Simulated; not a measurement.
Pulling on the C1–F2 bond in CF (multiplicity 2 held). Energies count from the point at 1.275 Å.


```tsv
level	energy at R = 5.102 Å (kJ/mol)	cost
RO-HF/cc-pVDZ	1005.3	-
U-HF/cc-pVDZ	310.4	-
RO-MP2/cc-pVDZ	526.7	-
U-MP2/cc-pVDZ	514.2	-
RO-SCS-MP2/cc-pVDZ	426.5	-
U-SCS-MP2/cc-pVDZ	496.6	-
U-CCSD/cc-pVDZ	477.1	-
U-CCSD(T)/cc-pVDZ	491.0	-
CASSCF(11,8)/cc-pVDZ	462.3	-
SC-NEVPT2 on CASSCF(11,8)/cc-pVDZ	491.4	-
FIC-NEVPT4(SD) on CASSCF(11,8)/cc-pVDZ	479.1	×1
FIC-MRCISD on CASSCF(11,8)/cc-pVDZ	480.5	-
FIC-MRCISD+Q on CASSCF(11,8)/cc-pVDZ	482.2	×1
```

The rows run from 310.4 (U-HF/cc-pVDZ) to 1005.3 kJ/mol (RO-HF/cc-pVDZ). In cc-pVDZ the value moves U-HF 310.4, U-MP2 514.2, U-CCSD 477.1, U-CCSD(T) 491.0, a shift of 180.6 from U-HF to U-CCSD(T).

R- and RO- levels are restricted; in cc, def2 and unpolarised 6-31G sets they are followed outwards from rest. Unrestricted levels (U-) break spin symmetry where that is lower. Active spaces are followed from rest. Levels need not reach the same state.

Correlated levels freeze the cores.

Doubts at one or more of the structures used: a restricted determinant that unrestricted orbitals would lower (RO-HF/cc-pVDZ, RO-MP2/cc-pVDZ, RO-SCS-MP2/cc-pVDZ); a spin-contaminated determinant (U-HF/cc-pVDZ, U-MP2/cc-pVDZ, U-SCS-MP2/cc-pVDZ, U-CCSD/cc-pVDZ, U-CCSD(T)/cc-pVDZ).

Run with an electronic-structure code (Gaussian basis) for Hartree–Fock, density functionals and correlated methods. Values without a source in brackets are computed.

Costs are rough ratios of core time to FIC-NEVPT4(SD) on CASSCF(11,8)/cc-pVDZ (about 3 s over the structures, on one shared machine); a dash marks a level with no comparable run of its own.

The program is a first-principles code.
